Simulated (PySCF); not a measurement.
One of the candidates below gave these computed data.

All candidates are C3H6O2.

* Couplings: largest of the computed one-bond spin–spin couplings (means over like bonds): 13C–1H +134.5 (×3), 13C–1H +134.1 (×2), 17O–1H -77.7, 13C–13C +58.7, 13C–13C +36.6, 17O–13C +33.8, 17O–13C +29.8 Hz [B3LYP/pcJ-1, spin–dipole term left out]
* NMR, other nuclei: isotropic shieldings of nuclei other than C and H, by class: -101 (1 O), 127 (1 O) ppm [GIAO PBE0/pcSseg-1]
* 13C NMR: chemical shifts (computed TMS as zero) by class: 178.7 (1 C), 28.6 (1 C), 10.5 (1 C) ppm [GIAO PBE0/pcSseg-1]
* Dipole: 1.73 D [CAM-B3LYP/def2-SVPD]
* UV, strongest line: among the 8 lowest singlet transitions: S5 at 8.88 eV (140 nm, f = 0.129) [TDDFT CAM-B3LYP/def2-SVPD]
* UV, first state: lowest singlet excitation: 5.97 eV (208 nm, f = 0.000) [TDDFT CAM-B3LYP/def2-SVPD]
* Rotational structure: rotational constants A, B, C: 10.256, 3.857, 2.903 GHz [GFN2-xTB]

Gas-phase values; electronic properties from PySCF, density fitting. Levels stand in brackets. The structure is a single GFN2-xTB conformer in the gas phase; no vibrational or solvent corrections. NMR classes are plain means over equivalent atoms (diastereotopic ones count apart unless rotation or inversion swaps them), as if these changed places fast.

Question: Which candidate is it?
A. `COC(C)=O`
B. `OC1COC1`
C. `CCOC=O`
D. `COCC=O`
E. `CCC(=O)O`

Answer: E. It is `CCC(=O)O`. Numbering: `[CH3:1][CH2:2][C:3](=[O:4])[OH:5]`. Its formula, C3H6O2, gives 1 degree of unsaturation: 0 rings and 1 π bond in the structure found. 3 carbons fall into 3 classes; from least to most shielded: carboxylic acid carbon [C3] (178.7 ppm), sp3 carbon next to a carbonyl [C2] (28.6 ppm), methyl carbon [C1] (10.5 ppm). The other shieldings belong to: -101 ppm, acid carbonyl oxygen [O4]; 127 ppm, acid hydroxyl oxygen [O5]. The couplings run between: +134.5 Hz, methyl carbon [C1] and its hydrogen (with 2 like pairs); +134.1 Hz, sp3 carbon next to a carbonyl [C2] and its hydrogen (with 1 like pair); -77.7 Hz, acid hydroxyl oxygen [O5] and its hydrogen; +58.7 Hz, sp3 carbon next to a carbonyl [C2] and carboxylic acid carbon [C3]; +36.6 Hz, methyl carbon [C1] and sp3 carbon next to a carbonyl [C2]; +33.8 Hz, acid hydroxyl oxygen [O5] and carboxylic acid carbon [C3]; +29.8 Hz, acid carbonyl oxygen [O4] and carboxylic acid carbon [C3]. The optimised geometry has point group Cs and is an asymmetric top.

The others, at the same levels:
- `OC1COC1` fails: it has 2 carbon classes against 3; its computed 13C shifts are 86.1 (2 C), 71.6 (1 C) ppm and smallest rotational constant is 3.725 GHz (against 2.903 GHz).
- `CCOC=O` fails: its computed 13C shifts are 165.7 (1 C), 62.1 (1 C), 16.8 (1 C) ppm and smallest rotational constant is 3.200 GHz (against 2.903 GHz).
- `COCC=O` fails: its computed 13C shifts are 214.7 (1 C), 81.6 (1 C), 61.6 (1 C) ppm, rotational constant A is 14.408 GHz (against 10.256 GHz) and smallest rotational constant is 2.577 GHz (against 2.903 GHz).
- `COC(C)=O` fails: its computed 13C shifts are 176.8 (1 C), 53.5 (1 C), 22.7 (1 C) ppm, strongest line among the 8 lowest singlet transitions is S3 at 8.31 eV (149 nm, f = 0.147) (against S5 at 8.88 eV) and smallest rotational constant is 3.092 GHz (against 2.903 GHz).

Each candidate is one conformer, not necessarily the lowest. The conformers computed, where there is a choice (atom-mapped SMILES and torsion angles):
- `[CH3:1][CH2:2][C:3](=[O:4])[OH:5]`: C1–C2–C3–O4 0°, H–O5–C3–C2 180°
- `[OH:1][CH:2]1[CH2:3][O:4][CH2:5]1`: H–O1–C2–C3 49°
- `[CH3:1][CH2:2][O:3][CH:4]=[O:5]`: C1–C2–O3–C4 -85°, C2–O3–C4–O5 -1°
- `[CH3:1][O:2][CH2:3][CH:4]=[O:5]`: C1–O2–C3–C4 -75°, O2–C3–C4–O5 163°
- `[CH3:1][O:2][C:3]([CH3:4])=[O:5]`: C1–O2–C3–C4 179°

Wall-clock times with 11 atoms in the input: PBE0/pcSseg-1 NMR shielding (5 runs), 6.9 to 18 s each; B3LYP/pcJ-1 indirect spin-spin coupling, 11 s; TDDFT PBE0/def2-SVPD (3 runs), 10 to 16 s each; TDDFT CAM-B3LYP/def2-SVPD (2 runs), 14 to 18 s each. They ran on one thread of Intel Xeon Platinum 8259CL (where recorded). This isn't a like-for-like benchmark. Some hosts were shared, so the times are rough.
